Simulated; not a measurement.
## Molecular dynamics of F₂H₂Si

input.yaml

```yaml
crystal:
  periodic: [false, false, false]
  atoms:
    - { symbol: Si, position_ang: [-0.012221, -0.021709, 0.017993] }
    - { symbol: H, position_ang: [0.02101, 0.036163, 1.497114] }
    - { symbol: F, position_ang: [1.502752, 0.000382, -0.530932] }
    - { symbol: F, position_ang: [-0.750478, 1.301275, -0.531227] }
    - { symbol: H, position_ang: [-0.698262, -1.210111, -0.538148] }
basis:
  gaussian: { orbitals: def2-SVP }
hamiltonian:
  xc: pbe0
  dispersion: d4
md:
  timestep: 0.5
  n_steps: 166
  ensemble: nve
  temperature: 200.0
  initial_velocities: maxwell_boltzmann
  seed: 172298
```

Launched with:

```bash
$ dft run input.yaml --threads 1 --pin off --max-ram 2048MiB --backend cpu --events-out ev --progress --plain --runs-dir out
```

It starts from a relaxed structure.

Output, in part (one step line in 6, the closing report, with atoms numbered from 0):

```
md step     0: t =     0.00 fs  T =   200.0 K  F+E_penalty+E_count = -13331.51967441 eV  E_kin = 0.077556 eV  conserved = -13331.44211841 eV  (22 SCF iters)
md step     6: t =     3.00 fs  T =   169.1 K  F+E_penalty+E_count = -13331.50766395 eV  E_kin = 0.065571 eV  conserved = -13331.44209273 eV  (20 SCF iters)
md step    12: t =     6.00 fs  T =   105.2 K  F+E_penalty+E_count = -13331.48283860 eV  E_kin = 0.040778 eV  conserved = -13331.44206060 eV  (19 SCF iters)
md step    18: t =     9.00 fs  T =    53.4 K  F+E_penalty+E_count = -13331.46275919 eV  E_kin = 0.020721 eV  conserved = -13331.44203795 eV  (17 SCF iters)
md step    24: t =    12.00 fs  T =    45.9 K  F+E_penalty+E_count = -13331.45983621 eV  E_kin = 0.017799 eV  conserved = -13331.44203769 eV  (17 SCF iters)
md step    30: t =    15.00 fs  T =    81.9 K  F+E_penalty+E_count = -13331.47383024 eV  E_kin = 0.031765 eV  conserved = -13331.44206566 eV  (21 SCF iters)
md step    36: t =    18.00 fs  T =   124.8 K  F+E_penalty+E_count = -13331.49047638 eV  E_kin = 0.048384 eV  conserved = -13331.44209235 eV  (21 SCF iters)
md step    42: t =    21.00 fs  T =   136.7 K  F+E_penalty+E_count = -13331.49513232 eV  E_kin = 0.053025 eV  conserved = -13331.44210746 eV  (20 SCF iters)
md step    48: t =    24.00 fs  T =   101.2 K  F+E_penalty+E_count = -13331.48132022 eV  E_kin = 0.039235 eV  conserved = -13331.44208492 eV  (20 SCF iters)
md step    54: t =    27.00 fs  T =    49.0 K  F+E_penalty+E_count = -13331.46106295 eV  E_kin = 0.019013 eV  conserved = -13331.44205007 eV  (20 SCF iters)
md step    60: t =    30.00 fs  T =    27.2 K  F+E_penalty+E_count = -13331.45259363 eV  E_kin = 0.010552 eV  conserved = -13331.44204114 eV  (17 SCF iters)
md step    66: t =    33.00 fs  T =    49.6 K  F+E_penalty+E_count = -13331.46127822 eV  E_kin = 0.019220 eV  conserved = -13331.44205810 eV  (21 SCF iters)
md step    72: t =    36.00 fs  T =    92.4 K  F+E_penalty+E_count = -13331.47790029 eV  E_kin = 0.035815 eV  conserved = -13331.44208552 eV  (20 SCF iters)
md step    78: t =    39.00 fs  T =   119.2 K  F+E_penalty+E_count = -13331.48830712 eV  E_kin = 0.046218 eV  conserved = -13331.44208901 eV  (20 SCF iters)
md step    84: t =    42.00 fs  T =   121.2 K  F+E_penalty+E_count = -13331.48907487 eV  E_kin = 0.046993 eV  conserved = -13331.44208199 eV  (21 SCF iters)
md step    90: t =    45.00 fs  T =   107.4 K  F+E_penalty+E_count = -13331.48371851 eV  E_kin = 0.041651 eV  conserved = -13331.44206782 eV  (21 SCF iters)
md step    96: t =    48.00 fs  T =    97.6 K  F+E_penalty+E_count = -13331.47989596 eV  E_kin = 0.037840 eV  conserved = -13331.44205559 eV  (21 SCF iters)
md step   102: t =    51.00 fs  T =   107.0 K  F+E_penalty+E_count = -13331.48354863 eV  E_kin = 0.041487 eV  conserved = -13331.44206195 eV  (21 SCF iters)
md step   108: t =    54.00 fs  T =   128.4 K  F+E_penalty+E_count = -13331.49185090 eV  E_kin = 0.049779 eV  conserved = -13331.44207192 eV  (22 SCF iters)
md step   114: t =    57.00 fs  T =   146.0 K  F+E_penalty+E_count = -13331.49869722 eV  E_kin = 0.056608 eV  conserved = -13331.44208955 eV  (20 SCF iters)
md step   120: t =    60.00 fs  T =   139.7 K  F+E_penalty+E_count = -13331.49625822 eV  E_kin = 0.054170 eV  conserved = -13331.44208803 eV  (20 SCF iters)
md step   126: t =    63.00 fs  T =   112.6 K  F+E_penalty+E_count = -13331.48573601 eV  E_kin = 0.043665 eV  conserved = -13331.44207053 eV  (20 SCF iters)
md step   132: t =    66.00 fs  T =    88.5 K  F+E_penalty+E_count = -13331.47638900 eV  E_kin = 0.034331 eV  conserved = -13331.44205806 eV  (20 SCF iters)
md step   138: t =    69.00 fs  T =    85.7 K  F+E_penalty+E_count = -13331.47529848 eV  E_kin = 0.033240 eV  conserved = -13331.44205814 eV  (21 SCF iters)
md step   144: t =    72.00 fs  T =   102.4 K  F+E_penalty+E_count = -13331.48180271 eV  E_kin = 0.039724 eV  conserved = -13331.44207873 eV  (20 SCF iters)
md step   150: t =    75.00 fs  T =   112.6 K  F+E_penalty+E_count = -13331.48575946 eV  E_kin = 0.043670 eV  conserved = -13331.44208958 eV  (20 SCF iters)
md step   156: t =    78.00 fs  T =    99.2 K  F+E_penalty+E_count = -13331.48056922 eV  E_kin = 0.038480 eV  conserved = -13331.44208880 eV  (20 SCF iters)
md step   162: t =    81.00 fs  T =    63.5 K  F+E_penalty+E_count = -13331.46667600 eV  E_kin = 0.024606 eV  conserved = -13331.44207036 eV  (20 SCF iters)
md step   166: t =    83.00 fs  T =    38.5 K  F+E_penalty+E_count = -13331.45698874 eV  E_kin = 0.014937 eV  conserved = -13331.44205179 eV  (22 SCF iters)
Total energy: -13331.45700700 eV, -489.9220086212 hartree
Atom 0 at    -0.035890    -0.054420     0.031850 Å, force     0.910454     0.999106    -0.217767 eV/Å
Atom 1 at     0.018313     0.052860     1.505964 Å, force     0.025470    -0.081428     0.044536 eV/Å
Atom 2 at     1.496665     0.046042    -0.545710 Å, force    -0.861987    -0.516880     0.312124 eV/Å
Atom 3 at    -0.704345     1.304346    -0.542956 Å, force    -0.206920    -0.322493     0.078933 eV/Å
Atom 4 at    -0.790870    -1.233876    -0.433474 Å, force     0.132983    -0.078306    -0.217827 eV/Å
Dipole moment:    -0.181782    -0.318304     0.200446 e Å
```

All steps were run. The conserved energy stayed within 0.018 meV per atom of its start (net change 0.013 meV per atom), so the integration is sound. Over the second half the temperature averaged 0.53 of the 200 K drawn at the start: a run that starts near a minimum puts about half its kinetic energy into the potential. A run of 0.083 ps of so small a system gives no equilibrium averages.

The same pairs are bonded in the first frame and the last. Pairs count as bonded within 1.25 times the sum of covalent radii (0.12 Å more for H–H).

Last frame:

```xyz
5
Properties=species:S:1:pos:R:3
Si -0.036 -0.054 0.032
H 0.018 0.053 1.506
F 1.497 0.046 -0.546
F -0.704 1.304 -0.543
H -0.791 -1.234 -0.433
```

The run took 2.9 min on 1 thread of Arm Neoverse V1 (shared host), peak memory 0.086 GiB.
